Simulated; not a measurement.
Input file:

```yaml
crystal:
  periodic: [false, false, false]
  atoms:
    - {symbol: Al, position_ang: [0.000000, 0.000000, 0.000000]}
    - {symbol: Li, position_ang: [0.000000, 0.000000, 2.635300]}
basis:
  gaussian: {orbitals: aug-cc-pVTZ}
total_charge: 1
magnetization: {spin_polarized: true, initial_magnetization: 3}
hamiltonian: {xc: {name: wB97X-V}}
```

```sh
$ dft run in.yaml --threads 1 --pin off --events-out ev --progress --plain --max-ram 2393MiB
```

The program prints:

```
      + integral(e_c_pw_opposite_spin*poly(b97_u_opposite, cos0, cos1)) + vv10(b, c)
506 factors; their error is unknown
233 factors; integrals over basis functions are off by at most 9.1e-5 eV
mean field evaluation 1: about -6788.6962 eV, gradient 3.5e0 eV
mean field evaluation 2: about -6788.9666 eV, gradient 1.4e0 eV
mean field evaluation 4: about -6789.0263 eV, gradient 5.0e-1 eV
mean field evaluation 8: about -6789.0249 eV, gradient 1.8e-2 eV
mean field evaluation 16: about -6789.0249 eV, gradient 4.9e-5 eV
mean field -6789.02486332 eV, -249.4920619605 hartree, gradient 4.9e-5 eV, S^2 3.750030; 1 other end points of the search recorded, 0 dependent functions left out
reference -6789.02486647 eV, -249.4920620763 hartree; 9, 6 occupied and 87, 90 virtual orbitals, 506 factors
Total energy: -6789.02486647 eV, -249.4920620763 hartree
```

Ran on 1 thread of Intel Xeon, shared host: 10 s wall, 0.26 GiB peak host memory.
